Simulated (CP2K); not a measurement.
# CF+ (SMILES [C+]F) at GFN1-xTB, part 2 of 2

CP2K 2026.2.

**3. Doublet [CF]2+ at the same level**

calc.inp reads:

```
&GLOBAL
 PROJECT_NAME calc
 RUN_TYPE ENERGY
 PRINT_LEVEL MEDIUM
&END GLOBAL

&FORCE_EVAL
 METHOD QS
 &DFT
  CHARGE 2
  MULTIPLICITY 2
  UNRESTRICTED_KOHN_SHAM T
  # Quickstep
  &QS
   METHOD XTB
   EPS_DEFAULT 1.0E-10
   &XTB
    GFN_TYPE TBLITE
    &TBLITE
     METHOD GFN1
    &END TBLITE
    CHECK_ATOMIC_CHARGES F
   &END XTB
  &END QS
  # isolated system
  &POISSON
   PERIODIC NONE
   POISSON_SOLVER ANALYTIC
  &END POISSON
  # self-consistent field
  &SCF
   SCF_GUESS ATOMIC
   EPS_SCF 1.0E-07
   MAX_SCF 150
   ADDED_MOS 4
   &DIAGONALIZATION
    ALGORITHM STANDARD
   &END DIAGONALIZATION
   &MIXING
    METHOD DIRECT_P_MIXING
    ALPHA 0.4
   &END MIXING
   &SMEAR ON
    METHOD FERMI_DIRAC
    ELECTRONIC_TEMPERATURE [K] 300
    FIXED_MAGNETIC_MOMENT 1.0
   &END SMEAR
  &END SCF
  # extra output
  &PRINT
   &MOMENTS
    PERIODIC F
    REFERENCE COM
    MAX_MOMENT 1
   &END MOMENTS
   &MO ON
    ENERGIES T
    OCCUPATION_NUMBERS T
    NDIGITS 6
    &EACH
     QS_SCF 0
    &END EACH
    ADD_LAST NUMERIC
   &END MO
   &HIRSHFELD OFF
   &END HIRSHFELD
  &END PRINT
 &END DFT
 # atoms, cell and kinds
 &SUBSYS
  &CELL
   ABC 17 16.3 16.5
   PERIODIC NONE
  &END CELL
  &COORD
   UNIT bohr
   C      0.9302555    -0.3039247     0.4784220
   F     -0.9302555     0.3039247    -0.4784220
  &END COORD
  &TOPOLOGY
   &CENTER_COORDINATES
   &END CENTER_COORDINATES
  &END TOPOLOGY
 &END SUBSYS
&END FORCE_EVAL
```

The run is started by

```
OMP_NUM_THREADS=1 cp2k.psmp -i calc.inp > calc.out 2>&1
```

Standard output:

```text
CP2K| version string:                                       CP2K version 2026.2
 CP2K| Input file name                                                  calc.inp

 GLOBAL| Basis set file name                                           BASIS_SET
 GLOBAL| Potential file name                                           POTENTIAL
 GLOBAL| Coordinate file name                                      __STD_INPUT__
 GLOBAL| Method name                                                        CP2K
 GLOBAL| Project name                                                       calc
 GLOBAL| Run type                                                         ENERGY
 GLOBAL| FFT library                                                       FFTW3
 GLOBAL| Diagonalization library                                       ScaLAPACK
 GLOBAL| Global print level                                               MEDIUM
 GLOBAL| Total number of message passing processes                             1
 GLOBAL| Number of threads for this process                                    1
 GLOBAL| CPU model name                     Intel(R) Xeon(R) Processor @ 2.70GHz

 CELL| Volume [angstrom^3]:                                          4572.150000
 CELL| Vector a [angstrom]:      17.000     0.000     0.000   |a| =    17.000000
 CELL| Vector b [angstrom]:       0.000    16.300     0.000   |b| =    16.300000
 CELL| Vector c [angstrom]:       0.000     0.000    16.500   |c| =    16.500000
 CELL| Angle (b,c), alpha [degree]:                                    90.000000
 CELL| Angle (a,c), beta  [degree]:                                    90.000000
 CELL| Angle (a,b), gamma [degree]:                                    90.000000
 CELL| Numerically orthorhombic:                                             YES
 CELL| Periodicity                                                          NONE

 GENERATE|  Preliminary Number of Bonds generated:                             0
 GENERATE|  Achieved consistency in connectivity generation.

                  #####   #####        #     #   #     #       #
                 #     # #     #      #    ##### #     #   # #####  ####
                 #     # #           #       #   ###   #       #   #    #
                 #     #  #####     #        #   #  #  #   #   #   ######
                 #   # #       #   #         #   #   # #   #   #   #
                 #    #  #     #  #          #   #  #  # # #   #    #   #
                  #### #  #####  #           #   ###   ##  #   #     ###

                                   GFN1-xTB
                                 Version 0.0
                            Johann V. Pototschnig

 xTB| Parameter file                                             xTB1_parameters
 xTB| Basis expansion STO-NG                                                   6
 xTB| Basis expansion STO-NG for Hydrogen                                      4
 xTB| Repulsive pair potential accuracy                               0.1000E-09
 xTB| Repulsive enhancement factor                                      0.000000
 xTB| Halogen interaction potential                                            T
 xTB| Halogen interaction potential cutoff radius                         20.000
 xTB| Nonbonded interactions                                                   F
 xTB| vdW potential type:                                              DFTD3(BJ)
 xTB| D3 Dispersion: Parameter                                         dftd3.dat
 xTB| Huckel constants ks kp kd                        1.850     2.250     2.000
 xTB| Huckel constants ksp k2sh                                  2.080     2.850
 xTB| Mataga-Nishimoto exponent                                            2.000
 xTB| Repulsion potential exponent                                         1.500
 xTB| Coordination number scaling kcn(s) kcn(p) kc     0.006    -0.003    -0.005
 xTB| Electronegativity scaling                                           -0.007
 xTB| Halogen potential scaling kxr kx2                          1.300     0.440
 xTB| SCC mixer:                                                       AUTO
 xTB| tblite accuracy:                                                 1.000E+00
 xTB| tblite SCC mixer damping:                                            0.400
 xTB| tblite SCC mixer iterations:                                           250
 xTB| tblite SCC mixer memory:                                               250
 xTB| tblite SCC mixer solver:                                         GVD
 xTB| tblite SCC mixer omega0:                                         1.000E-02
 xTB| tblite SCC mixer min weight:                                     1.000E+00
 xTB| tblite SCC mixer max weight:                                     1.000E+05
 xTB| tblite SCC mixer weight factor:                                  1.000E-02

 ATOMIC KIND INFORMATION

  1. Atomic kind: C                                     Number of atoms:       1

     Orbital Basis Set                                                 C _STO-6G

       Number of orbital shell sets:                                           2
       Number of orbital shells:                                               2
       Number of primitive Cartesian functions:                               12
       Number of Cartesian basis functions:                                    4
       Number of spherical basis functions:                                    4
       Norm type:                                                              3

     AE Potential information for                                         Carbon
       Gaussian exponent of the core charge distribution:               3.373250
       Electronic configuration (s p d ...):                       2   2   0   0

  2. Atomic kind: F                                     Number of atoms:       1

     Orbital Basis Set                                                 F _STO-6G

       Number of orbital shell sets:                                           2
       Number of orbital shells:                                               2
       Number of primitive Cartesian functions:                               12
       Number of Cartesian basis functions:                                    4
       Number of spherical basis functions:                                    4
       Norm type:                                                              3

     AE Potential information for                                       Fluorine
       Gaussian exponent of the core charge distribution:               3.858025
       Electronic configuration (s p d ...):                       2   5   0   0

 MOLECULE KIND INFORMATION

 All atoms are their own molecule, skipping detailed information

 TOTAL NUMBERS AND MAXIMUM NUMBERS

  Total number of            - Atomic kinds:                                   2
                             - Atoms:                                          2
                             - Shell sets:                                     4
                             - Shells:                                         4
                             - Primitive Cartesian functions:                 24
                             - Cartesian basis functions:                      8
                             - Spherical basis functions:                      8

  Maximum angular momentum of the orbital basis functions:                     1

 MODULE QUICKSTEP: ATOMIC COORDINATES IN ANGSTROM

   Atom Kind Element         X             Y             Z       Z(eff)     Mass
      1    1 C     6      8.992270      7.989170      8.503170   4.0000  12.0107
      2    2 F     9      8.007730      8.310830      7.996830   7.0000  18.9984

 SCF PARAMETERS         Density guess:                                    ATOMIC
                        --------------------------------------------------------
                        max_scf:                                             150
                        max_scf_history:                                       0
                        max_diis:                                              4
                        --------------------------------------------------------
                        eps_scf:                                        1.00E-07
                        eps_scf_history:                                0.00E+00
                        eps_diis:                                       1.00E-01
                        eps_eigval:                                     1.00E-05
                        --------------------------------------------------------
                        level_shift [a.u.]:                             0.000000
                        added MOs                                         3    4
                        --------------------------------------------------------
                        Mixing method:                           DIRECT_P_MIXING
                        --------------------------------------------------------
                        Smear method:                                FERMI_DIRAC
                        Electronic temperature [K]:                        300.0
                        Electronic temperature [a.u.]:                  9.50E-04
                        Accuracy threshold:                             1.00E-10
                        Fixed magnetic moment set to:                        1.0
                        --------------------------------------------------------
                        No outer SCF

 PW_GRID| Information for grid number                                          1
 PW_GRID| Cutoff [a.u.]                                                      1.0
 PW_GRID| spherical cutoff:                                                   NO
 PW_GRID|   Bounds   1             -7       7                Points:          15
 PW_GRID|   Bounds   2             -7       7                Points:          15
 PW_GRID|   Bounds   3             -7       7                Points:          15
 PW_GRID| Volume element (a.u.^3)   9.142         Volume (a.u.^3)     30854.3980
 PW_GRID| Grid span                                                    FULLSPACE

 POISSON| Solver                                                        ANALYTIC
 POISSON| Periodicity                                                       NONE

 Extrapolation method: initial_guess

 Spin 1

 Number of electrons:                                                          5
 Number of occupied orbitals:                                                  5
 Number of molecular orbitals:                                                 8

 Spin 2

 Number of electrons:                                                          4
 Number of occupied orbitals:                                                  4
 Number of molecular orbitals:                                                 8

 Number of orbital functions:                                                  8
 Number of independent orbital functions:                                      8

 SCF WAVEFUNCTION OPTIMIZATION

  Step     Update method      Time    Convergence         Total energy    Change
  ------------------------------------------------------------------------------
     1 TBLite/Diag 0.40E+00    0.0     0.79853440         6.5264592496  6.53E+00
     2 TBLite/Diag 0.40E+00    0.0     1.07023285        -3.2191802103 -9.75E+00
     3 TBLite/Diag 0.40E+00    0.0     0.12179681        -3.9612091925 -7.42E-01
     4 TBLite/Diag 0.40E+00    0.0     0.25910637        -5.1382718789 -1.18E+00
     5 TBLite/Diag 0.40E+00    0.0     0.05918923        -4.9584913681  1.80E-01
     6 TBLite/Diag 0.40E+00    0.0     0.00494693        -4.9428573676  1.56E-02
     7 TBLite/Diag 0.40E+00    0.0     0.66207921        -1.3666480363  3.58E+00
     8 TBLite/Diag 0.40E+00    0.0     0.61900857        -5.1322338030 -3.77E+00
     9 TBLite/Diag 0.40E+00    0.0     0.21402458        -5.0567490120  7.55E-02
    10 TBLite/Diag 0.40E+00    0.0     0.02776484        -4.9669150169  8.98E-02
    11 TBLite/Diag 0.40E+00    0.0     0.04285862        -5.0893549608 -1.22E-01
    12 TBLite/Diag 0.40E+00    0.0     0.19128490        -5.1605356681 -7.12E-02
    13 TBLite/Diag 0.40E+00    0.0     0.08006935        -5.2495255538 -8.90E-02
    14 TBLite/Diag 0.40E+00    0.0     0.01109208        -5.2465375466  2.99E-03
    15 TBLite/Diag 0.40E+00    0.0     0.00460739        -5.2480296381 -1.49E-03
    16 TBLite/Diag 0.40E+00    0.0     0.00018308        -5.2480406264 -1.10E-05
    17 TBLite/Diag 0.40E+00    0.0     0.00582253        -5.2492637379 -1.22E-03
    18 TBLite/Diag 0.40E+00    0.0     0.00678298        -5.2497338415 -4.70E-04
    19 TBLite/Diag 0.40E+00    0.0     0.00825328        -5.2498618188 -1.28E-04
    20 TBLite/Diag 0.40E+00    0.0     0.00148522        -5.2499142467 -5.24E-05
    21 TBLite/Diag 0.40E+00    0.0     0.00008682        -5.2499137376  5.09E-07
    22 TBLite/Diag 0.40E+00    0.0     0.00065449        -5.2499219624 -8.22E-06
    23 TBLite/Diag 0.40E+00    0.0     0.00016134        -5.2499223486 -3.86E-07
    24 TBLite/Diag 0.40E+00    0.0     0.00004191        -5.2499223691 -2.05E-08
    25 TBLite/Diag 0.40E+00    0.0     0.00000012        -5.2499223691 -3.64E-14
    26 TBLite/Diag 0.40E+00    0.0     0.00000005        -5.2499223691 -3.64E-14

  *** SCF run converged in    26 steps ***

  Core Hamiltonian energy:                                     -6.28920892095417
  Repulsive potential energy:                                   0.04417845578525
  Electrostatic energy:                                         1.00953006366629
  Self-consistent dispersion energy:                            0.00000000000000
  Non-self consistent dispersion energy:                       -0.00011273355511
  Correction for halogen bonding:                               0.00000000000000
  Electronic entropic energy:                                  -0.00000000000000
  Fermi energy:                                                -1.47805481392404

  Total energy:                                                -5.24992236912719
  Total energy (extrapolated to T->0):                         -5.24992236912719

 MULLIKEN POPULATION ANALYSIS

 # Atom  Element  Kind  Atomic population (alpha,beta)   Net charge  Spin moment
      1   C          1           1.809428     0.759535     1.431038     1.049893
      2   F          2           3.190572     3.240465     0.568962    -0.049893
 # Total charge and spin         5.000000     4.000000     2.000000

 TB_DIPOLE| Dipole type                                             non-periodic
 TB_DIPOLE| Ref. Point [Bohr]      15.85304500      15.46975547      15.48243126
 TB_DIPOLE| Moment [a.u.]           1.22120512      -0.39898114       0.62805476
 TB_DIPOLE| Moment [Debye]          3.10399352      -1.01410881       1.59635583
 TB_DIPOLE| Derivative [a.u.]       0.00000000       0.00000000       0.00000000

 MO| ALPHA EIGENVALUES AND OCCUPATION NUMBERS
 MO|
 MO|  Index      Eigenvalue [a.u.]        Eigenvalue [eV]             Occupation
 MO|      1              -1.974531             -53.729713               1.000000
 MO|      2              -1.699805             -46.254042               1.000000
 MO|      3              -1.656259             -45.069107               1.000000
 MO|      4              -1.656259             -45.069107               1.000000
 MO|      5              -1.551393             -42.215545               1.000000
 MO|      6              -1.382801             -37.627926               0.000000
 MO|      7              -1.382801             -37.627926               0.000000
 MO|      8              -0.632615             -17.214330               0.000000
 MO| Sum:                                                               5.000000
 MO| E(Fermi):           -1.417044 a.u.        -38.559727 eV
 MO| Band gap:            0.168592 a.u.          4.587619 eV

 MO| BETA EIGENVALUES AND OCCUPATION NUMBERS
 MO|
 MO|  Index      Eigenvalue [a.u.]        Eigenvalue [eV]             Occupation
 MO|      1              -1.967764             -53.545580               1.000000
 MO|      2              -1.684627             -45.841034               1.000000
 MO|      3              -1.648600             -44.860688               1.000000
 MO|      4              -1.648600             -44.860688               1.000000
 MO|      5              -1.505481             -40.966224               0.000000
 MO|      6              -1.343336             -36.554032               0.000000
 MO|      7              -1.343336             -36.554032               0.000000
 MO|      8              -0.598148             -16.276422               0.000000
 MO| Sum:                                                               4.000000
 MO| E(Fermi):           -1.539066 a.u.        -41.880107 eV
 MO| Band gap:            0.143119 a.u.          3.894463 eV

 ENERGY| Total FORCE_EVAL ( QS ) energy [hartree]             -5.249922369127187

 MEMORY| Estimated peak process memory [MiB]                                 192

 -------------------------------------------------------------------------------
 ----                             MULTIGRID INFO                            ----
 -------------------------------------------------------------------------------
 total grid count     :           600              cutoff [a.u.]            1.00

 -------------------------------------------------------------------------------
 -                                                                             -
 -                                T I M I N G                                  -
 -                                                                             -
 -------------------------------------------------------------------------------
 SUBROUTINE                       CALLS  ASD         SELF TIME        TOTAL TIME
                                MAXIMUM       AVERAGE  MAXIMUM  AVERAGE  MAXIMUM
 CP2K                                 1  1.0    0.005    0.005    0.077    0.077
 qs_energies                          1  2.0    0.000    0.000    0.064    0.064
 scf_env_do_scf                       1  3.0    0.000    0.000    0.060    0.060
 scf_env_do_scf_inner_loop           26  4.0    0.002    0.002    0.060    0.060
 qs_scf_new_mos                      26  5.0    0.000    0.000    0.053    0.053
 calculate_dm_sparse                 54  6.0    0.000    0.000    0.030    0.030
 cp_dbcsr_plus_fm_fm_t               54  7.0    0.000    0.000    0.030    0.030
 dbcsr_multiply_generic              54  8.0    0.002    0.002    0.023    0.023
 copy_dbcsr_to_fm                   104  6.5    0.001    0.001    0.014    0.014
 make_m2s                           108  9.0    0.001    0.001    0.013    0.013
 dbcsr_complete_redistribute        211  8.2    0.004    0.004    0.012    0.012
 qs_diis_b_step                      25  6.0    0.000    0.000    0.009    0.009
 eigensolver                         53  6.0    0.001    0.001    0.007    0.007
 copy_fm_to_dbcsr                   107  8.0    0.000    0.000    0.006    0.006
 qs_init_subsys                       1  2.0    0.003    0.003    0.006    0.006
 -------------------------------------------------------------------------------

 -------------------------------------------------------------------------------
```

It took 1.2 s on 1 thread of Intel Xeon at 2.70GHz, shared host; peak memory 0.19 GiB.

**4. What came out**

This closing draws on all 2 parts.

At GFN1-xTB:

| quantity | value |
| --- | --- |
| singlet CF+: total energy | -6.47376 Eh |
| singlet CF+: HOMO energy | -25.93 eV |
| singlet CF+: LUMO energy | -21.61 eV |
| singlet CF+: HOMO–LUMO gap | 4.32 eV |
| singlet CF+: dispersion energy | -0.30 kJ/mol |
| doublet [CF]2+: total energy | -5.24992 Eh |
| doublet [CF]2+: HOMO energy (highest over α and β) | -42.22 eV |
| doublet [CF]2+: LUMO energy (lowest over α and β) | -40.97 eV |
| doublet [CF]2+: dispersion energy | -0.30 kJ/mol |
| vertical ionisation energy (to the doublet dication) | 33.302 eV |

**Reading.** The vertical ionisation energy comes to 33.30 eV (3213 kJ/mol). xTB total energies overstate such differences by several eV unless an empirical shift is taken off; none is applied here.
